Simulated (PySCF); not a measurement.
# C3H8S (SMILES CC(C)S): levels of theory compared

Aim: a comparison of 6 runs (HF/STO-3G, HF/3-21G, HF/def2-SVP, B3LYP/6-31G*, PBE0/def2-SVP, SVWN5/aug-cc-pVDZ) of C3H8S. Input form: a Python script.

The results are computed with PySCF 2.14.0.

### 1 Starting point

C3H8S has 12 atoms, charge 0, and is taken as a singlet. SMILES: `CC(C)S`. The coordinates come from a PBE0-D4/def2-TZVP relaxation. This is one conformer, not always the lowest.

Bond lengths: C1–C2 1.518 Å, C2–C3 1.518 Å, C2–S4 1.822 Å, C1–H5 1.090 Å, C1–H6 1.094 Å, C1–H7 1.094 Å, C2–H8 1.095 Å, C3–H9 1.095 Å, C3–H10 1.094 Å, C3–H11 1.090 Å, S4–H12 1.344 Å. Some angles: C1–C2–C3 112.3°, C1–C2–S4 111.9°, C3–C2–S4 111.9°, C1–C2–H8 109.0°, C3–C2–H8 109.0°, S4–C2–H8 102.2°, C2–C1–H5 111.4°, C2–C1–H6 110.6°, C2–C1–H7 110.4°, C2–C3–H9 110.4°.

### 2 Energy and gradient at HF/STO-3G (run 1)

The input, input.py:

```python
from pyscf import gto

mol = gto.M(
    atom='''
C     -1.357201     1.706990    -1.219818
C      0.433125    -0.494352    -0.801433
C      1.888592    -0.262861     1.658802
S     -1.178622    -3.526229    -1.058814
H     -2.354977     1.532001    -3.014113
H     -2.766748     1.793161     0.289317
H     -0.317285     3.494671    -1.213771
H      1.776154    -0.579201    -2.374063
H      2.965358     1.502710     1.697541
H      0.593752    -0.246231     3.269604
H      3.195527    -1.836247     1.908245
H     -2.731977    -3.188913     0.922564
''',
    basis='sto-3g',
    max_memory=1860,
    charge=0,
    spin=0,
    unit='bohr',
    verbose=4,
)

mf = mol.RHF()
mf.conv_tol = 1e-10
mf.kernel()
if not mf.converged:
    mf = mf.newton().run(mf.mo_coeff, mf.mo_occ)

e_final = mf.e_tot
print('E = %.10f Eh' % e_final)
grad = mf.nuc_grad_method().kernel()
mf.analyze()
```

Run with:

```
$ OMP_NUM_THREADS=1 python input.py
```

Log:

```text
PySCF version 2.14.0

[... 79 lines left out ...]
Nuclear Repulsion Energy =             170.634555245618941
[... 3 lines left out ...]
DFT Exchange-Correlation Energy =      -43.685034982457239
[... 5 lines left out ...]
MO #4   energy= -11.0401092537103  occ= 2
[... 3 lines left out ...]
MO #8   energy= -6.26104812278732  occ= 2
[... 3 lines left out ...]
MO #12  energy= -0.735518162074661 occ= 2
[... 3 lines left out ...]
MO #16  energy= -0.511559498056704 occ= 2
[... 3 lines left out ...]
MO #20  energy= -0.345620447371451 occ= 2
[... 3 lines left out ...]
MO #24  energy= 0.615472169656786  occ= 0
[... 3 lines left out ...]
MO #28  energy= 0.729888868901036  occ= 0
[... 3 lines left out ...]
MO #32  energy= 0.793015097133968  occ= 0
[... 8 lines left out ...]
pop of  1 C 2s            1.07160
pop of  1 C 2px           1.00599
pop of  1 C 2py           0.97459
pop of  1 C 2pz           1.00756
pop of  2 C 1s            1.99978
pop of  2 C 2s            1.01898
pop of  2 C 2px           1.03188
pop of  2 C 2py           1.04323
pop of  2 C 2pz           1.01060
pop of  3 S 1s            2.00000
pop of  3 S 2s            1.99970
pop of  3 S 3s            1.77571
pop of  3 S 2px           1.99955
pop of  3 S 2py           1.99945
pop of  3 S 2pz           1.99952
pop of  3 S 3px           1.40639
pop of  3 S 3py           1.28223
pop of  3 S 3pz           1.43594
pop of  4 H 1s            0.96393
pop of  5 H 1s            0.97046
pop of  6 H 1s            0.96726
pop of  7 H 1s            0.97078
pop of  8 H 1s            0.96727
pop of  9 H 1s            0.97045
pop of  10 H 1s           0.96393
pop of  11 H 1s           1.05892
 ** Mulliken atomic charges  **
charge of    0C =     -0.10449
charge of    1C =     -0.05955
charge of    2C =     -0.10447
charge of    3S =      0.10151
charge of    4H =      0.03607
charge of    5H =      0.02954
charge of    6H =      0.03274
charge of    7H =      0.02922
charge of    8H =      0.03273
charge of    9H =      0.02955
charge of   10H =      0.03607
charge of   11H =     -0.05892
Dipole moment(X, Y, Z, Debye):  0.03851,  0.85679,  0.54267
```

Run time: 1.5 s. Hardware: 1 thread of Arm Neoverse V2, shared host; peak memory 0.12 GiB.

### 3 Energy and gradient at HF/3-21G (run 2)

The input, job.py:

```python
# CC(C)S
import pyscf.grad
from pyscf import gto, scf

molecule = gto.M(
    atom='''
C     -0.718200     0.903300    -0.645500
C      0.229200    -0.261600    -0.424100
C      0.999400    -0.139100     0.877800
S     -0.623700    -1.866000    -0.560300
H     -1.246200     0.810700    -1.595000
H     -1.464100     0.948900     0.153100
H     -0.167900     1.849300    -0.642300
H      0.939900    -0.306500    -1.256300
H      1.569200     0.795200     0.898300
H      0.314200    -0.130300     1.730200
H      1.691000    -0.971700     1.009800
H     -1.445700    -1.687500     0.488200
''',
    verbose=4,
    spin=0,
    charge=0,
    basis='3-21g',
    max_memory=1860,
)

myscf = scf.RHF(molecule)
myscf.conv_tol = 1e-10
myscf.kernel()
if not myscf.converged:
    myscf = myscf.newton().run(myscf.mo_coeff, myscf.mo_occ)

e_tot = myscf.e_tot
print('E(%s) = %.9f' % ('HF', e_tot))
grad = myscf.Gradients().kernel()
dip = myscf.dip_moment()
pop, q = myscf.mulliken_pop()
```

Run with:

```
$ OMP_NUM_THREADS=1 python job.py
```

Log:

```text
PySCF version 2.14.0

[... 66 lines left out ...]
converged SCF energy = -513.167741278623
[... 12 lines left out ...]
Dipole moment(X, Y, Z, Debye):  0.29504,  1.93347,  0.98991
[... 30 lines left out ...]
pop of  3 S 3s            0.99073
pop of  3 S 4s            0.90026
pop of  3 S 2px           1.96303
pop of  3 S 2py           1.96148
pop of  3 S 2pz           1.96341
pop of  3 S 3px           0.81190
pop of  3 S 3py           0.78006
pop of  3 S 3pz           0.82987
pop of  3 S 4px           0.60151
pop of  3 S 4py           0.48131
pop of  3 S 4pz           0.65936
pop of  4 H 1s            0.46688
pop of  4 H 2s            0.30791
pop of  5 H 1s            0.46718
pop of  5 H 2s            0.33246
pop of  6 H 1s            0.46607
pop of  6 H 2s            0.32509
pop of  7 H 1s            0.46281
pop of  7 H 2s            0.26823
pop of  8 H 1s            0.46601
pop of  8 H 2s            0.32518
pop of  9 H 1s            0.46718
pop of  9 H 2s            0.33243
pop of  10 H 1s           0.46687
pop of  10 H 2s           0.30792
pop of  11 H 1s           0.44093
pop of  11 H 2s           0.49885
 ** Mulliken atomic charges  **
charge of    0C =     -0.54255
charge of    1C =     -0.60870
charge of    2C =     -0.54253
charge of    3S =      0.09581
charge of    4H =      0.22521
charge of    5H =      0.20037
charge of    6H =      0.20884
charge of    7H =      0.26895
charge of    8H =      0.20880
charge of    9H =      0.20038
charge of   10H =      0.22521
charge of   11H =      0.06022
```

Run time: 1.6 s. Hardware: 1 thread of Arm Neoverse V2, shared host; peak memory 0.13 GiB.

Runs 3 to 5 aren't shown in full; the table further down has their settings and results.

### 4 Energy and forces at SVWN5/aug-cc-pVDZ (run 6)

The input, calc.py:

```python
import pyscf.grad
from pyscf import gto, dft

mol = gto.M(
    atom='''
C   -0.718200   0.903300  -0.645500
C    0.229200  -0.261600  -0.424100
C    0.999400  -0.139100   0.877800
S   -0.623700  -1.866000  -0.560300
H   -1.246200   0.810700  -1.595000
H   -1.464100   0.948900   0.153100
H   -0.167900   1.849300  -0.642300
H    0.939900  -0.306500  -1.256300
H    1.569200   0.795200   0.898300
H    0.314200  -0.130300   1.730200
H    1.691000  -0.971700   1.009800
H   -1.445700  -1.687500   0.488200
''',
    basis='aug-cc-pvdz',
    spin=0,
    charge=0,
    max_memory=1860,
    verbose=3,
)

mf = dft.RKS(mol, xc='svwn')
mf.conv_tol = 1e-10
mf.grids.level = 5
mf.kernel()
if not mf.converged:
    mf = mf.newton().run(mf.mo_coeff, mf.mo_occ)

energy = mf.e_tot
print('Final energy', energy)
grad = mf.Gradients().kernel()
mf.analyze()
```

Run with:

```
$ OMP_NUM_THREADS=1 python calc.py
```

Log:

```text
converged SCF energy = -514.825463195234
[... 12 lines left out ...]
MO #3   energy= -9.77732234866094  occ= 2
[... 14 lines left out ...]
MO #18  energy= -0.316089410019734 occ= 2
[... 14 lines left out ...]
MO #33  energy= 0.074191720835415  occ= 0
[... 14 lines left out ...]
MO #48  energy= 0.153182062426578  occ= 0
[... 14 lines left out ...]
MO #63  energy= 0.329191313909182  occ= 0
[... 14 lines left out ...]
MO #78  energy= 0.459216824071541  occ= 0
[... 14 lines left out ...]
MO #93  energy= 0.644703730049011  occ= 0
[... 14 lines left out ...]
MO #108 energy= 0.914842264638126  occ= 0
[... 14 lines left out ...]
MO #123 energy= 1.35918964433167   occ= 0
[... 14 lines left out ...]
MO #138 energy= 1.74122285959495   occ= 0
[... 14 lines left out ...]
MO #153 energy= 2.16587829066377   occ= 0
[... 14 lines left out ...]
MO #168 energy= 2.87323331919415   occ= 0
[... 13 lines left out ...]
Dipole moment(X, Y, Z, Debye):  0.39075,  1.58981,  0.64704
```

It took 75 s on 1 thread of Arm Neoverse V2, shared host; peak memory 1.4 GiB.

### 5 Overview of the runs

| run | level | Cartesian functions | integration grid | energy (Eh) | dipole moment (D) | HOMO energy (eV) | LUMO energy (eV) | wall time |
| --- | --- | --- | --- | --- | --- | --- | --- | --- |
| 1 | HF/STO-3G | no | – | -510.054414 | 1.01 | -6.95 | 12.03 | 1.5 s |
| 2 | HF/3-21G | no | – | -513.167741 | 2.19 | -9.71 | 5.22 | 1.6 s |
| 3 | HF/def2-SVP | no | – | -515.583368 | 1.72 | -9.54 | 4.36 | 7.2 s |
| 4 | B3LYP/6-31G* (Cartesian functions) | yes | 5 | -517.328112 | 1.80 | -6.33 | 0.84 | 30 s |
| 5 | PBE0/def2-SVP | no | 5 | -516.830330 | 1.64 | -6.57 | 1.08 | 37 s |
| 6 | SVWN5/aug-cc-pVDZ | no | 5 | -514.825463 | 1.76 | -5.63 | -0.87 | 75 s |

### 6 Summary of results

| quantity | value |
| --- | --- |
| run 6: total energy | -514.82546 Eh |
| run 6: dipole moment | 1.76 D |
| run 6: HOMO energy | -5.63 eV |
| run 6: LUMO energy | -0.87 eV |
| run 6: HOMO–LUMO gap | 4.76 eV |
| run 6: largest force on an atom | 0.706 eV/Å |

In words: The dipole moment (its size) runs from 1.01 D (HF/STO-3G) to 2.19 D (HF/3-21G). The HOMO–LUMO gap runs from 4.76 eV (SVWN5/aug-cc-pVDZ) to 18.97 eV (HF/STO-3G). The two ends differ in method and basis. Totals of different functionals can't be ranked against each other. In run 1 the basis is minimal, so the values are rough. All runs together took 2.5 min, the longest 75 s.
